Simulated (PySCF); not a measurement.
C2H (SMILES [C]#C, multiplicity 2): properties at several levels of theory

| quantity | value | level | conditions |
|---|---|---|---|
| dipole moment | 0.78 D | CAM-B3LYP/def2-TZVPD, PySCF | [1] |
| dipole moment | 0.77 D | M06-2X/def2-TZVPD, PySCF | [2] |
| dipole moment | 0.78 D | PBE/def2-TZVPD, PySCF | [1] |
| dipole moment | 0.75 D | r2SCAN/def2-TZVPD, PySCF | [1] |
| mean static polarisability | 24.0 bohr³ | CAM-B3LYP/def2-TZVPD, PySCF | [1] |
| mean static polarisability | 22.7 bohr³ | M06-2X/def2-TZVPD, PySCF | [2] |
| mean static polarisability | 25.0 bohr³ | PBE/def2-TZVPD, PySCF | [1] |
| mean static polarisability | 23.3 bohr³ | r2SCAN/def2-TZVPD, PySCF | [1] |

[1] gas phase, geometry B3LYP-D3(BJ)/def2-TZVPD. [2] gas phase, geometry PBE0-D3(BJ)/def2-TZVPD.

Each value carries the errors of the level beside it; levels differ from row to row.
